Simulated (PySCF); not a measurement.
Gas-phase reaction: 2 AlOH + 4 H + C₄H₈ (1-butene) → 2 Al(CH₃)₂OH

Energies from PySCF, thermal terms from the rigid-rotor harmonic-oscillator model, ideal gas at 1 bar. † marks an energy on the PBE0/def2-TZVP geometry and frequencies; other levels use their own. CCSD(T) freezes the core. Open shells (unrestricted): H (multiplicity 2); the rest are closed-shell singlets. Al(CH₃)₂OH: computed as isolated molecules; such fragments, hydroxides, amides, oligomers or adducts are transient or little studied in the gas. CCSD(T) isn't extrapolated to the basis-set limit.

```json
[
 {"level": "BLYP/def2-TZVP†", "ΔH°(298 K), kJ": "___"},
 {"level": "CCSD(T)/def2-SVP†", "ΔH°(298 K), kJ": "___"},
 {"level": "PBE/def2-TZVP†", "ΔH°(298 K), kJ": "___"},
 {"level": "PBE0/def2-QZVP†", "ΔH°(298 K), kJ": "-1247"},
 {"level": "PBE0/def2-SVP†", "ΔH°(298 K), kJ": "-1228"},
 {"level": "PBE0/def2-TZVP", "ΔH°(298 K), kJ": "-1241"},
 {"level": "ωB97X-V/def2-TZVP†", "ΔH°(298 K), kJ": "-1277"}
]
```

Some entries are withheld; supply them.


- BLYP/def2-TZVP†, ΔH°(298 K), kJ: -1206
- CCSD(T)/def2-SVP†, ΔH°(298 K), kJ: -1176
- PBE/def2-TZVP†, ΔH°(298 K), kJ: -1217
